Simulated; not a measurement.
Mulliken charges of C₃H₅F, SMILES `FC1CC1` from PBE/def2-TZVPP (PBE0-D4/def2-TZVP geometry).

| atom | x (Å) | y (Å) | z (Å) | charge (e) |
| --- | --- | --- | --- | --- |
| F1 | -0.556 | -0.461 | -1.772 | -0.196 |
| C2 | -0.369 | 0.309 | -0.660 | 0.123 |
| C3 | 0.877 | 0.105 | 0.115 | -0.159 |
| C4 | -0.454 | -0.360 | 0.659 | -0.159 |
| H5 | -0.773 | 1.306 | -0.798 | 0.066 |
| H6 | 1.549 | -0.663 | -0.249 | 0.088 |
| H7 | 1.360 | 0.967 | 0.557 | 0.073 |
| H8 | -0.639 | -1.426 | 0.647 | 0.088 |
| H9 | -0.906 | 0.176 | 1.484 | 0.073 |

Question: By hand: the dipole of these point charges (1 e Å = 4.8032 D).

Answer: Σ q r = (0.059, 0.155, 0.274) e Å, of length 0.320 e Å = 1.54 D.

Question: How does the dipole of the full density compare? (Estimate.)

Answer: the program gave: (0.062, 0.156, 0.285) e Å, 1.59 D; the point charges give 0.97 times that, at 1° from its direction.

Point charges leave out the atoms' own dipoles, such as those of lone pairs, and Mulliken's split depends on the basis, so the close match here is no proof of good charges.

Wall times of runs on this molecule (9 atoms): PBE0-D4/def2-TZVPP single point, 2.6 s; PBE0-D4/def2-TZVP relaxation, 18 s; PBE0-D4/def2-TZVP vibrational analysis, 61 s. They ran on 2 threads (processor not recorded). The program was a development build.
